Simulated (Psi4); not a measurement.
# C3H3F (SMILES C=C[C]F) at UB3LYP/aug-cc-pVDZ, part 2 of 2

Psi4 1.11.

### Step 3. The doublet cation: a single-point energy at UB3LYP/aug-cc-pVDZ

c3h3f.in

```
memory 1600 mb

molecule m {
  1 2
  C
  C 1 R2
  C 2 R3 1 A3
  F 3 R4 2 A4 1 D4
  H 1 R5 2 A5 3 D5
  H 1 R6 5 A6 2 D6
  H 2 R7 3 A7 4 D7

  R2 = 1.380739
  R3 = 1.3541
  A3 = 125.00874
  R4 = 1.321143
  A4 = 129.47409
  D4 = -0.01272
  R5 = 1.074284
  A5 = 121.17147
  D5 = 0.03981
  R6 = 1.074149
  A6 = 118.61656
  D6 = 179.97618
  R7 = 1.080785
  A7 = 115.90548
  D7 = 179.97546
  units angstrom
  symmetry c1
}

set {
  basis aug-cc-pVDZ
  reference uks
  puream true
  e_convergence 1e-09
  d_convergence 1e-08
  scf_type pk
  dft_radial_points 99
  dft_spherical_points 590
  maxiter 200
}

e, wfn = energy("b3lyp", return_wfn=True)
oeprop(wfn, "MAYER_INDICES", "QUADRUPOLE", "DIPOLE")
```

Started as:

```console
$ psi4 -n 1 c3h3f.in c3h3f.out
```

c3h3f.out:

```text
Psi4 1.11 release

  Memory set to   1.490 GiB by Python driver.

   => Loading Basis Set <=

    Name: AUG-CC-PVDZ
    Role: ORBITAL
    Keyword: BASIS

         ---------------------------------------------------------
                                   SCF
                              UKS Reference
                        1 Threads,   1525 MiB Core
         ---------------------------------------------------------

  ==> Geometry <==

    Molecular point group: c1
    Full point group: C1

    Geometry (in Angstrom), charge = 1, multiplicity = 2:

       Center              X                  Y                   Z               Mass
    ------------   -----------------  -----------------  -----------------  -----------------
         C            0.000070697380     0.992796198191    -1.336594563709    12.000000000000
         C            0.000070697380     0.992796198191     0.044144436291    12.000000000000
         C            0.000070697380    -0.116299095951     0.820993481158    12.000000000000
         F           -0.000155705621    -1.389286849620     0.467551895886    18.998403162730
         H           -0.000567963937     0.073615286123    -1.892645061108     1.007825032230
         H            0.001107671413     1.921042672451    -1.877106804005     1.007825032230
         H           -0.000129862029     1.937286521730     0.569534010553     1.007825032230

  Running in c1 symmetry.

  Rotational constants: A =      0.82973  B =      0.18969  C =      0.15440 [cm^-1]
  Rotational constants: A =  24874.56829  B =   5686.85791  C =   4628.64979 [MHz]
  Nuclear repulsion =  100.667749628895422

  Charge       = 1
  Multiplicity = 2
  Electrons    = 29
  Nalpha       = 15
  Nbeta        = 14

  ==> Algorithm <==

  SCF Algorithm Type is PK.
  DIIS enabled.
  MOM disabled.
  Fractional occupation disabled.
  Guess Type is SAD.
  Energy threshold   = 1.00e-09
  Density threshold  = 1.00e-08
  Integral threshold = 1.00e-12

  ==> Primary Basis <==

  Basis Set: AUG-CC-PVDZ
    Blend: AUG-CC-PVDZ
    Number of shells: 51
    Number of basis functions: 119
    Number of Cartesian functions: 127
    Spherical Harmonics?: true
    Max angular momentum: 2

  ==> DFT Potential <==

   => LibXC <=

    Version 7.1.2

   => Composite Functional: B3LYP <=

    B3LYP Hyb-GGA Exchange-Correlation Functional

    Deriv               =              1
    GGA                 =           TRUE
    Meta                =          FALSE

    Exchange Hybrid     =           TRUE
    MP2 Hybrid          =          FALSE

   => Exchange Functionals <=

    0.0800   Slater exchange
    0.7200         Becke 88

   => Exact (HF) Exchange <=

    0.2000               HF

   => Correlation Functionals <=

    0.1900   Vosko, Wilk & Nusair (VWN5_RPA)
    0.8100   Lee, Yang & Parr

   => LibXC Density Thresholds  <==

    XC_HYB_GGA_XC_B3LYP:  1.00E-15

   => Molecular Quadrature <=

    Radial Scheme          =       TREUTLER
    Pruning Scheme         =           NONE
    Nuclear Scheme         =       TREUTLER

    Blocking Scheme        =         OCTREE
    BS radius alpha        =              1
    Pruning alpha          =              1
    Radial Points          =             99
    Spherical Points       =            590
    Total Points           =         393730
    Total Blocks           =           2823
    Max Points             =            256
    Max Functions          =            119
    Weights Tolerance      =       1.00E-15

  ==> Integral Setup <==

  Using in-core PK algorithm.
   Calculation information:
      Number of atoms:                   7
      Number of AO shells:              51
      Number of primitives:            121
      Number of atomic orbitals:       127
      Number of basis functions:       119

      Integral cutoff                 1.00e-12
      Number of threads:                 1

  Performing in-core PK
  Using 50986740 doubles for integral storage.
  We computed 875090 shell quartets total.
  Whereas there are 879801 unique shell quartets.

  ==> DiskJK: Disk-Based J/K Matrices <==

    J tasked:                  Yes
    K tasked:                  Yes
    wK tasked:                  No
    Memory [MiB]:             1029
    Schwarz Cutoff:          1E-12

  Cached 8.4% of DFT collocation blocks in 0.102 [GiB].

  Minimum eigenvalue in the overlap matrix is 6.0863059489E-05.
  Reciprocal condition number of the overlap matrix is 6.2360504122E-06.
    Using symmetric orthogonalization.

  ==> Pre-Iterations <==

  SCF Guess: Superposition of Atomic Densities via on-the-fly atomic UHF (no occupation information).

   -------------------------
    Irrep   Nso     Nmo
   -------------------------
     A        119     119
   -------------------------
    Total     119     119
   -------------------------

  ==> Iterations <==

                        Total Energy        Delta E     RMS |[F,P]|

   @UKS iter SAD:  -215.23043191722275   -2.15230e+02   0.00000e+00
   @UKS iter   1:  -214.98326839135706    2.47164e-01   7.28120e-03 DIIS/ADIIS
   @UKS iter   2:  -211.79160841327541    3.19166e+00   1.99290e-02 DIIS/ADIIS
   @UKS iter   3:  -215.40372983847917   -3.61212e+00   3.78886e-03 DIIS/ADIIS
   @UKS iter   4:  -215.52590446481597   -1.22175e-01   8.89939e-04 DIIS/ADIIS
   @UKS iter   5:  -215.53250050247979   -6.59604e-03   5.95449e-04 DIIS/ADIIS
   @UKS iter   6:  -215.53405260697627   -1.55210e-03   3.52540e-04 DIIS/ADIIS
   @UKS iter   7:  -215.53468155378096   -6.28947e-04   6.02869e-05 DIIS
   @UKS iter   8:  -215.53472076444530   -3.92107e-05   3.70705e-05 DIIS
   @UKS iter   9:  -215.53473700603857   -1.62416e-05   1.50219e-05 DIIS
   @UKS iter  10:  -215.53474356629499   -6.56026e-06   8.55234e-06 DIIS
   @UKS iter  11:  -215.53474825298187   -4.68669e-06   3.16526e-06 DIIS
   @UKS iter  12:  -215.53474931132837   -1.05835e-06   9.00992e-07 DIIS
   @UKS iter  13:  -215.53474937277494   -6.14466e-08   2.19791e-07 DIIS
   @UKS iter  14:  -215.53474937488338   -2.10844e-09   6.00576e-08 DIIS
   @UKS iter  15:  -215.53474937493917   -5.57918e-11   1.81281e-08 DIIS
   @UKS iter  16:  -215.53474937494519   -6.02540e-12   6.03741e-09 DIIS
  Energy and wave function converged.

  ==> Post-Iterations <==

   Electrons on quadrature grid:
      Nalpha   =   15.0000002969 ; deviation = 2.969e-07
      Nbeta    =   14.0000003038 ; deviation = 3.038e-07
      Ntotal   =   29.0000006007 ; deviation = 6.007e-07

   @Spin Contamination Metric:   1.234668138E-02
   @S^2 Expected:                7.500000000E-01
   @S^2 Observed:                7.623466814E-01
   @S   Expected:                5.000000000E-01
   @S   Observed:                5.000000000E-01

    Orbital Energies [Eh]
    ---------------------

    Alpha Occupied:

       1A    -25.041096     2A    -10.627807     3A    -10.518272
       4A    -10.483016     5A     -1.543936     6A     -1.103578
       7A     -0.969695     8A     -0.876578     9A     -0.796746
      10A     -0.763750    11A     -0.762626    12A     -0.724095
      13A     -0.659007    14A     -0.590050    15A     -0.555918

    Alpha Virtual:

      16A     -0.400452    17A     -0.219592    18A     -0.188015
      19A     -0.141489    20A     -0.130646    21A     -0.112758
      22A     -0.106971    23A     -0.089752    24A     -0.084887
      25A     -0.067120    26A     -0.059253    27A     -0.049225
      28A     -0.048076    29A     -0.040035    30A     -0.018850
      31A     -0.012359    32A     -0.003288    33A      0.017740
      34A      0.032983    35A      0.033684    36A      0.048356
      37A      0.071402    38A      0.073734    39A      0.085336
      40A      0.106964    41A      0.107501    42A      0.122286
      43A      0.148450    44A      0.166486    45A      0.177938
      46A      0.203412    47A      0.212743    48A      0.222694
      49A      0.223847    50A      0.260886    51A      0.266143
      52A      0.268799    53A      0.281513    54A      0.302940
      55A      0.312008    56A      0.315114    57A      0.335183
      58A      0.346698    59A      0.385924    60A      0.387472
      61A      0.397488    62A      0.417019    63A      0.428194
      64A      0.463389    65A      0.483794    66A      0.498339
      67A      0.524531    68A      0.566902    69A      0.625451
      70A      0.663155    71A      0.690538    72A      0.704669
      73A      0.783433    74A      0.862408    75A      0.944364
      76A      0.945961    77A      0.977166    78A      1.013786
      79A      1.040849    80A      1.050216    81A      1.064278
      82A      1.116118    83A      1.151115    84A      1.181707
      85A      1.213414    86A      1.243936    87A      1.257352
      88A      1.271502    89A      1.282427    90A      1.332368
      91A      1.353838    92A      1.427476    93A      1.439649
      94A      1.443618    95A      1.522836    96A      1.561417
      97A      1.610372    98A      1.631458    99A      1.638263
     100A      1.644144   101A      1.702047   102A      1.861736
     103A      1.882059   104A      1.898370   105A      1.909431
     106A      1.966681   107A      2.085656   108A      2.154809
     109A      2.183833   110A      2.297789   111A      2.443268
     112A      2.722143   113A      2.855765   114A      2.981328
     115A      4.192623   116A      4.221332   117A      4.278990
     118A      4.311827   119A      4.386770

    Beta Occupied:

       1A    -25.036149     2A    -10.610508     3A    -10.518448
       4A    -10.481691     5A     -1.532293     6A     -1.093056
       7A     -0.954776     8A     -0.865533     9A     -0.781493
      10A     -0.754162    11A     -0.741920    12A     -0.714662
      13A     -0.655704    14A     -0.586993

    Beta Virtual:

      15A     -0.387058    16A     -0.377031    17A     -0.207640
      18A     -0.182861    19A     -0.141113    20A     -0.126198
      21A     -0.106761    22A     -0.105237    23A     -0.087604
      24A     -0.083723    25A     -0.061983    26A     -0.058459
      27A     -0.048278    28A     -0.046783    29A     -0.037932
      30A     -0.018291    31A     -0.010224    32A     -0.001465
      33A      0.020466    34A      0.034893    35A      0.035221
      36A      0.052744    37A      0.073930    38A      0.074685
      39A      0.090220    40A      0.107978    41A      0.110006
      42A      0.123133    43A      0.151600    44A      0.170773
      45A      0.180064    46A      0.213051    47A      0.222589
      48A      0.227445    49A      0.227741    50A      0.262111
      51A      0.269349    52A      0.271124    53A      0.283108
      54A      0.308335    55A      0.313072    56A      0.316322
      57A      0.337757    58A      0.350209    59A      0.391644
      60A      0.398996    61A      0.409864    62A      0.420157
      63A      0.431162    64A      0.464878    65A      0.490584
      66A      0.500952    67A      0.531214    68A      0.569303
      69A      0.633836    70A      0.663676    71A      0.693740
      72A      0.710369    73A      0.785371    74A      0.866778
      75A      0.947812    76A      0.950862    77A      0.985513
      78A      1.017275    79A      1.049238    80A      1.060450
      81A      1.075423    82A      1.117440    83A      1.156357
      84A      1.188458    85A      1.224505    86A      1.259805
      87A      1.264841    88A      1.281073    89A      1.300423
      90A      1.341515    91A      1.363332    92A      1.432714
      93A      1.446918    94A      1.448559    95A      1.529928
      96A      1.574325    97A      1.615954    98A      1.634449
      99A      1.642243   100A      1.648533   101A      1.706819
     102A      1.868068   103A      1.885709   104A      1.906711
     105A      1.916922   106A      1.990679   107A      2.097367
     108A      2.158889   109A      2.189633   110A      2.300599
     111A      2.458378   112A      2.724024   113A      2.863372
     114A      2.988329   115A      4.202197   116A      4.232174
     117A      4.282974   118A      4.323733   119A      4.392775

    Final Occupation by Irrep:
              A
    DOCC [    14 ]
    SOCC [     1 ]
    NA   [    15 ]
    NB   [    14 ]

  @UKS Final Energy:  -215.53474937494519

   => Energetics <=

    Nuclear Repulsion Energy =            100.6677496288954217
    One-Electron Energy =                -485.1280661999541053
    Two-Electron Energy =                 191.0931346283088033
    DFT Exchange-Correlation Energy =     -22.1675674321952982
    Empirical Dispersion Energy =           0.0000000000000000
    VV10 Nonlocal Energy =                  0.0000000000000000
    Total Energy =                       -215.5347493749451928

  UHF NO Occupations:
  HONO-2 :   13  A 1.9994915
  HONO-1 :   14  A 1.9945966
  HONO-0 :   15  A 1.0000000
  LUNO+0 :   16  A 0.0054034
  LUNO+1 :   17  A 0.0005085
  LUNO+2 :   18  A 0.0001239
  LUNO+3 :   19  A 0.0000533

Computation Completed

Properties will be evaluated at   0.000000,   0.000000,   0.000000 [a0]

Properties computed using the SCF density matrix

 Multipole Moments:

 ------------------------------------------------------------------------------------
     Multipole            Electronic (a.u.)      Nuclear  (a.u.)        Total (a.u.)
 ------------------------------------------------------------------------------------

 L = 1.  Multiply by 2.5417464519 to convert [e a0] to [Debye]
 Dipole X            :         -0.0004370            0.0005311            0.0000941
 Dipole Y            :         -3.7398660            4.9966676            1.2568016
 Dipole Z            :          2.6824961           -3.4411736           -0.7586775
 Magnitude           :                                                    1.4680402

 ------------------------------------------------------------------------------------

	total time  =         48 seconds =       0.80 minutes

Properties will be evaluated at   0.000000,   0.000000,   0.000000 [a0]
OEProp: No title given, name of density matrix used for the following properties is 'SCF alpha density'

 Multipole Moments:

 ------------------------------------------------------------------------------------
     Multipole            Electronic (a.u.)      Nuclear  (a.u.)        Total (a.u.)
 ------------------------------------------------------------------------------------

 L = 1.  Multiply by 2.5417464519 to convert [e a0] to [Debye]
 Dipole X            :         -0.0004370            0.0005311            0.0000941
 Dipole Y            :         -3.7398660            4.9966676            1.2568016
 Dipole Z            :          2.6824961           -3.4411736           -0.7586775
 Magnitude           :                                                    1.4680402

 L = 2.  Multiply by 1.3450342976 to convert [e a0^2] to [Debye ang]
 Quadrupole XX       :        -15.5254753            0.0000067          -15.5254686
 Quadrupole XY       :         -0.0153784            0.0163351            0.0009567
 Quadrupole XZ       :          0.0060735           -0.0069043           -0.0008309
 Quadrupole YY       :       -141.1287923          131.1611014           -9.9676909
 Quadrupole YZ       :         57.2282691          -59.8502425           -2.6219734
 Quadrupole ZZ       :        -95.4737239           86.3206060           -9.1531179
 Traceless XX        :         68.5171886          -72.4938980           -3.9767095
 Traceless YY        :        -57.0861284           58.6671967            1.5810683
 Traceless ZZ        :        -11.4310601           13.8267013            2.3956412

 ------------------------------------------------------------------------------------

  Mayer Bond Indices:

  Total Bond Index:
  Irrep: 1 Size: 7 x 7

                 1                   2                   3                   4                   5

    1     0.00000000000000     1.11125630951421     0.18466567956135     0.06232938357882     0.98751813013086
    2     1.11125630951421     0.00000000000000     0.52826749143067     0.00591958306492    -0.16050971244024
    3     0.18466567956135     0.52826749143067     0.00000000000000     0.97115564942627    -0.02604020248991
    4     0.06232938357882     0.00591958306492     0.97115564942627     0.00000000000000     0.01909750601676
    5     0.98751813013086    -0.16050971244024    -0.02604020248991     0.01909750601676     0.00000000000000
    6     0.79408719850035    -0.04995660093246     0.07134522272754     0.00124358649966    -0.24874078080511
    7    -0.17775598194378     0.87353313661804    -0.18329020559345     0.00285810815435     0.02804516562238

                 6                   7

    1     0.79408719850035    -0.17775598194378
    2    -0.04995660093246     0.87353313661804
    3     0.07134522272754    -0.18329020559345
    4     0.00124358649966     0.00285810815435
    5    -0.24874078080511     0.02804516562238
    6     0.00000000000000    -0.04971126280821
    7    -0.04971126280821     0.00000000000000

  Alpha Contribution:
  Irrep: 1 Size: 7 x 7

                 1                   2                   3                   4                   5

    1     0.00000000000000     0.51214590788245     0.08486400981671     0.02716010553943     0.49371038632978
    2     0.51214590788245     0.00000000000000     0.21904393279773     0.00909845968417    -0.07870413177390
    3     0.08486400981671     0.21904393279773     0.00000000000000     0.41725753430353    -0.01620882751481
    4     0.02716010553943     0.00909845968417     0.41725753430353     0.00000000000000     0.00961365291535
    5     0.49371038632978    -0.07870413177390    -0.01620882751481     0.00961365291535     0.00000000000000
    6     0.39668482613829    -0.03434820245486     0.04272694775178    -0.00068332027132    -0.12501988441656
    7    -0.08940702057479     0.43536074302087    -0.09543153136516     0.00152355069227     0.01403008209391

                 6                   7

    1     0.39668482613829    -0.08940702057479
    2    -0.03434820245486     0.43536074302087
    3     0.04272694775178    -0.09543153136516
    4    -0.00068332027132     0.00152355069227
    5    -0.12501988441656     0.01403008209391
    6     0.00000000000000    -0.02552804126442
    7    -0.02552804126442     0.00000000000000

  Beta Contribution:
  Irrep: 1 Size: 7 x 7

                 1                   2                   3                   4                   5

    1     0.00000000000000     0.59911040163176     0.09980166974465     0.03516927803939     0.49380774380108
    2     0.59911040163176     0.00000000000000     0.30922355863294    -0.00317887661925    -0.08180558066635
    3     0.09980166974465     0.30922355863294     0.00000000000000     0.55389811512274    -0.00983137497510
    4     0.03516927803939    -0.00317887661925     0.55389811512274     0.00000000000000     0.00948385310141
    5     0.49380774380108    -0.08180558066635    -0.00983137497510     0.00948385310141     0.00000000000000
    6     0.39740237236206    -0.01560839847761     0.02861827497576     0.00192690677098    -0.12372089638855
    7    -0.08834896136899     0.43817239359718    -0.08785867422829     0.00133455746208     0.01401508352847

                 6                   7

    1     0.39740237236206    -0.08834896136899
    2    -0.01560839847761     0.43817239359718
    3     0.02861827497576    -0.08785867422829
    4     0.00192690677098     0.00133455746208
    5    -0.12372089638855     0.01401508352847
    6     0.00000000000000    -0.02418322154378
    7    -0.02418322154378     0.00000000000000

  Atomic Valences:

 #  #
 Irrep: 1
      1:    2.962100719341811
      2:    2.308510207255146
      3:    1.546103635062478
      4:    1.062603816740784
      5:    0.599370106034733
      6:    0.518267363181776
      7:    0.493678960049334

    Psi4 run time: 0:00:47.94
```

It took 49 s on 1 thread of Intel Xeon Platinum 8488C (Sapphire Rapids), shared host; peak memory 0.73 GiB.

### Step 4. Results

What follows sums up all 2 parts.

At UB3LYP/aug-cc-pVDZ:

| quantity | value |
| --- | --- |
| triplet C3H3F: total energy | -215.84058 Eh |
| triplet C3H3F: dipole moment | 1.13 D |
| triplet C3H3F: HOMO energy (highest over α and β) | -5.73 eV |
| triplet C3H3F: LUMO energy (lowest over α and β) | -2.95 eV |
| triplet C3H3F: ⟨S²⟩ | 2.032 |
| triplet C3H3F: largest force on an atom | 1.229 eV/Å |
| doublet cation: total energy | -215.53475 Eh |
| doublet cation: HOMO energy (highest over α and β) | -15.13 eV |
| doublet cation: LUMO energy (lowest over α and β) | -10.90 eV |
| doublet cation: ⟨S²⟩ | 0.762 |
| vertical ionisation energy (to the doublet cation) | 8.322 eV |

**Reading.** Removing an electron at fixed nuclei costs 8.32 eV (803 kJ/mol). The largest force (triplet C3H3F) is 1.23 eV/Å: the shape isn't a stationary point for this species at this level.
